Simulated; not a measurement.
Ideal-gas functions of C3H4FN (`FC1=CCN1`) at 298.15 K and 1 bar, from a frequency run at PBE0-D4/def2-TZVP.

Molar mass 73.07 g/mol, point group C1 (symmetry number 1), electronic degeneracy 1, moments of inertia 38.183, 104.33, 138.118 u Å². Harmonic wavenumbers (cm⁻¹, unscaled): 284, 451, 587, 699, 707, 845, 940, 950, 1021, 1073, 1132, 1207, 1218, 1287, 1406, 1493, 1735, 3073, 3130, 3303, 3517.

Use S(trans) = R[1.5 ln M + 2.5 ln T − 1.1517]; rotational temperatures θ = 24.2544 K / I; S(rot) = R[ln(√π/σ · √(T³/θAθBθC)) + 1.5]; for each mode x = 1.438777 ν̃/T, S = R[x/(eˣ − 1) − ln(1 − e⁻ˣ)] and H = RT x/(eˣ − 1); 1 cm⁻¹ = 0.0119627 kJ/mol; R = 8.31446 J/(mol·K).

Question: By hand: the entropy, in J/(mol·K).

Answer: Translation 162.4. Rotation: θ = 0.6352, 0.2325, 0.1756 K, giving 103.5. Vibration, mode by mode: 6.32, 3.32, 1.98, 1.29, 1.25, 0.73, 0.50, 0.48, 0.36, 0.29, 0.23, 0.17, 0.16, 0.12, 0.07, 0.05, 0.02, 0.00, 0.00, 0.00, 0.00, in all 17.3. Electronic 0.0. Sum 283.2 J/(mol·K).

Question: By hand: H − E and G − E in kJ/mol, counted from the electronic energy.

Answer: Zero-point energy ½ × 30058 × 0.0119627 = 179.8; thermal vibration 3.7; translation, rotation and pV give 4 RT = 9.9. H − E = 193.4 kJ/mol, and G − E = 193.4 − 298.15 × 283.2/1000 = 109.0 kJ/mol.

Vibration gives 6 % of the entropy. The sum counts one conformer and one mirror image; others add a mixing term.

Wall-clock times of runs on this molecule (9 atoms): PBE0-D4/def2-TZVP relaxation, 33 s; PBE0-D4/def2-TZVP vibrational analysis, 2.5 min. They ran on 2 threads of Arm Neoverse V1. The hosts were shared, and the program was a development build.
